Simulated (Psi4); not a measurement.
**AlH2ClF− (SMILES [F][AlH2-][Cl]): M06-L/cc-pVDZ-DK (sfX2C, sweep point 1)**

What is the vertical ionisation energy of AlH2ClF− at M06-L/cc-pVDZ-DK (sfX2C, sweep point 1)? Input form: a Python script.

The results are computed with Psi4 1.11.

## 1. The molecule

AlH2ClF−: 5 atoms, total charge -1, spin state singlet. SMILES: `[F][AlH2-][Cl]`. Geometry: a GFN2-xTB relaxation, a rough one for these elements and not checked as a minimum.

Bond lengths: F1–Al2 1.693 Å, Al2–Cl3 2.112 Å, Al2–H4 1.585 Å, Al2–H5 1.585 Å. Angles: F1–Al2–Cl3 110.6°, F1–Al2–H4 109.3°, F1–Al2–H5 109.3°, Cl3–Al2–H4 107.1°, Cl3–Al2–H5 107.2°, H4–Al2–H5 113.5°.

## 2. A single-point energy at M06-L/cc-pVDZ-DK (sfX2C, sweep point 1)

Contents of job.py:

```python
import psi4

psi4.set_memory('1600 MB')
psi4.set_num_threads(1)
psi4.core.set_output_file('run.log', False)

molecule = psi4.geometry("""
-1 1
F     -1.193270     0.114160     1.228710
Al    -0.086940     0.062310    -0.052380
Cl     1.653880    -0.992940     0.511330
H     -0.732650    -0.721820    -1.269020
H      0.358980     1.538300    -0.418630
symmetry c1
""")

psi4.set_options({
    'basis': 'cc-pVDZ-DK',
    'puream': True,
    'scf_type': 'pk',
    'dft_radial_points': 99,
    'dft_spherical_points': 590,
    'relativistic': 'x2c',
})

e = psi4.energy("m06-l")
print(f'total energy {e:.8f} hartree = {e * 27.211386:.5f} eV')
```

Run with:

```bash
$ python job.py
```

run.log:

```text
[...]
  Running in c1 symmetry.
[...]
  Nuclear repulsion =  136.186831918029270
[...]
  Multiplicity = 1
[...]
  Nalpha       = 21
  Nbeta        = 21
[...]
    Number of basis functions: 60
[...]
    WARNING: The X2C and Dirac Hamiltonians have substatially different eigenvalues!
             This is probably caused by the recontraction of the basis set.
[...]
   @RKS iter   1:  -805.64473105302750   -4.68038e-01   9.24601e-03 DIIS/ADIIS
[...]
   @RKS iter   8:  -805.78236363965846   -1.11498e-07   7.85320e-07 DIIS
[...]
    Orbital Energies [Eh]
    ---------------------
    Doubly Occupied:
       1A   -101.283649     2A    -55.658600     3A    -24.260387
       4A     -9.244959     5A     -6.888458     6A     -6.885054
       7A     -6.884782     8A     -3.909019     9A     -2.400243
      10A     -2.397980    11A     -2.395444    12A     -0.900400
      13A     -0.574694    14A     -0.210743    15A     -0.153381
      16A     -0.140794    17A     -0.138912    18A     -0.103569
      19A     -0.099362    20A     -0.087548    21A     -0.046997
[...]
  @RKS Final Energy:  -805.78236363965846
   => Energetics <=
    Nuclear Repulsion Energy =            136.1868319180292701
    One-Electron Energy =               -1397.4242956827683884
    Two-Electron Energy =                 514.1727123959669825
    DFT Exchange-Correlation Energy =     -58.7176122708864625
    Empirical Dispersion Energy =           0.0000000000000000
    VV10 Nonlocal Energy =                  0.0000000000000000
    Total Energy =                       -805.7823636396584561
[...]
 Multipole Moments:
 ------------------------------------------------------------------------------------
     Multipole            Electronic (a.u.)      Nuclear  (a.u.)        Total (a.u.)
 ------------------------------------------------------------------------------------
 L = 1.  Multiply by 2.5417464519 to convert [e a0] to [Debye]
 Dipole X            :          0.7167384           -0.3016803            0.4150582
 Dipole Y            :         -1.5549338            1.1788608           -0.3760730
 Dipole Z            :          3.2117573           -2.7421453            0.4696119
 Magnitude           :                                                    0.7309169
[...]
```

The script printed:

```text
total energy -805.78236364 hartree = -21926.45493 eV
```

Run time: 15 s. Hardware: 1 thread of Intel Xeon Platinum 8375C at 2.90GHz (Ice Lake), shared host; peak memory 0.89 GiB.

## 3. Doublet neutral AlH2ClF at the same level

Contents of job.py:

```python
import psi4

psi4.set_memory('1600 MB')
psi4.set_num_threads(1)
psi4.set_output_file('alclfh2.out', False)

mol = psi4.geometry("""
0 2
F     -1.193270     0.114160     1.228710
Al    -0.086940     0.062310    -0.052380
Cl     1.653880    -0.992940     0.511330
H     -0.732650    -0.721820    -1.269020
H      0.358980     1.538300    -0.418630
symmetry c1
""")

psi4.set_options({
    'basis': 'cc-pVDZ-DK',
    'reference': 'uks',
    'puream': True,
    'scf_type': 'pk',
    'dft_radial_points': 99,
    'dft_spherical_points': 590,
    'maxiter': 150,
    'relativistic': 'x2c',
})

result = psi4.energy("M06-L")
print(f'M06-L energy: {result:.10f} Eh')
```

Run with:

```bash
$ python job.py
```

alclfh2.out:

```text
[...]
  Running in c1 symmetry.
[...]
  Nuclear repulsion =  136.186831918029270
[...]
  Multiplicity = 2
[...]
  Nalpha       = 21
  Nbeta        = 20
[...]
    Number of basis functions: 60
[...]
    WARNING: The X2C and Dirac Hamiltonians have substatially different eigenvalues!
             This is probably caused by the recontraction of the basis set.
[...]
   @UKS iter   1:  -805.50875294233924   -3.32060e-01   8.18616e-03 DIIS/ADIIS
[...]
   @UKS iter  12:  -805.61934577754380   -9.84392e-09   5.86565e-07 DIIS
[...]
   @S^2 Observed:                7.568828101E-01
[...]
    Orbital Energies [Eh]
    ---------------------
    Alpha Occupied:
       1A   -101.522781     2A    -55.913733     3A    -24.491787
       4A     -9.482873     5A     -7.126937     6A     -7.125542
       7A     -7.121442     8A     -4.164698     9A     -2.654521
      10A     -2.653763    11A     -2.652943    12A     -1.127507
      13A     -0.808619    14A     -0.460262    15A     -0.383270
      16A     -0.381190    17A     -0.373317    18A     -0.342610
      19A     -0.337442    20A     -0.318851    21A     -0.316388
    Alpha Virtual:
      22A      0.019591    23A      0.031250    24A      0.066101
      25A      0.087627    26A      0.156133    27A      0.175664
[...]
  @UKS Final Energy:  -805.61934577754380
   => Energetics <=
    Nuclear Repulsion Energy =            136.1868319180292701
    One-Electron Energy =               -1387.5917592483801855
    Two-Electron Energy =                 504.1572642743313963
    DFT Exchange-Correlation Energy =     -58.3716827215243867
    Empirical Dispersion Energy =           0.0000000000000000
    VV10 Nonlocal Energy =                  0.0000000000000000
    Total Energy =                       -805.6193457775437992
[...]
 Multipole Moments:
 ------------------------------------------------------------------------------------
     Multipole            Electronic (a.u.)      Nuclear  (a.u.)        Total (a.u.)
 ------------------------------------------------------------------------------------
 L = 1.  Multiply by 2.5417464519 to convert [e a0] to [Debye]
 Dipole X            :          0.3858012           -0.3016803            0.0841209
 Dipole Y            :         -0.8969150            1.1788608            0.2819458
 Dipole Z            :          1.8851179           -2.7421453           -0.8570274
 Magnitude           :                                                    0.9061268
[...]
```

Standard output:

```text
M06-L energy: -805.6193457775 Eh
```

It took 26 s on 1 thread of Intel Xeon Platinum 8375C at 2.90GHz (Ice Lake), shared host; peak memory 0.89 GiB.

## 4. Outcome

Level: M06-L/cc-pVDZ-DK (sfX2C, sweep point 1).

```
                                                               quantity          value
                                         singlet AlH2ClF−: total energy  -805.78236 Eh
                                          singlet AlH2ClF−: HOMO energy       -1.28 eV
                                          singlet AlH2ClF−: LUMO energy        6.21 eV
singlet AlH2ClF−: HOMO–LUMO gap (to an unbound level, set by the basis)        7.49 eV
                                  doublet neutral AlH2ClF: total energy  -805.61935 Eh
                                 doublet neutral AlH2ClF: dipole moment         2.30 D
            doublet neutral AlH2ClF: HOMO energy (highest over α and β)       -8.39 eV
             doublet neutral AlH2ClF: LUMO energy (lowest over α and β)       -7.55 eV
                                          doublet neutral AlH2ClF: ⟨S²⟩          0.757
                    vertical detachment energy (to the doublet neutral)       4.436 eV
```

The vertical ionisation energy comes to 4.44 eV (102 kcal/mol). The negative HOMO energy of the first species, 1.28 eV, lies 3.16 eV below that difference.
